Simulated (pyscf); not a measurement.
Optimised with ωB97X-D3(BJ)/def2-SVP in PySCF.

### Question
For H₃C–SiH₃ (SMILES C[SiH3]) + HO–AlH₂ (SMILES [OH][AlH2]) -> H₃C–AlH₂ (SMILES [CH3][AlH2]) + HO–SiH₃ (SMILES O[SiH3]), a four-centre exchange (singlet surface; C–Si, Al–O broken, Al–C, O–Si formed), PBE/def2-TZVP gives ΔE‡ = 16.9 kcal/mol and ΔE = +14.2 kcal/mol (zero: the separated reactants). In which direction and how far do r²SCAN/def2-TZVP, B3LYP-D3(BJ)/def2-TZVP, ωB97M-D3(BJ)/def2-TZVP move these?

### Answer
r²SCAN: ΔE‡ = 14.9 kcal/mol, ΔE = +14.3 kcal/mol; B3LYP-D3(BJ): ΔE‡ = 18.6 kcal/mol, ΔE = +14.1 kcal/mol; ωB97M-D3(BJ): ΔE‡ = 16.3 kcal/mol, ΔE = +13.8 kcal/mol. PBE's barrier lies among them. So does its reaction energy, which changes little from level to level. On the product side the descent ends in an adduct with a Al–O contact (not fully relaxed), 21.6 kcal/mol under the separated species and 20.8 kcal/mol under the saddle at ωB97X-D3(BJ)/def2-TZVP. What is counted as broken (Al–O) persists as a longer contact in the product adduct; parting that adduct is a step of its own. At ωB97X-D3(BJ)/def2-TZVP the barrier from the zero used here is 13.1 kcal/mol. One saddle was located; it need not be the lowest between these sides.
